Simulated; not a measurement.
Rock-salt SrS, treated with PBE (PAW).

Run with plane-wave cutoff 500 eV, 6×6×1 k mesh (along the axes of the cell as run), gaussian smearing 0.02 eV, scalar-relativistic PAW data made under PBE.

Predict the surface energy of the (100) face and ionisation potential of the slab.


- surface energy of the (100) face: 0.38 J/m²
- ionisation potential of the slab: 4.57 eV

The slab of 8 atoms is relaxed and unreconstructed.

The computed numbers hold no vibrational or temperature effects.
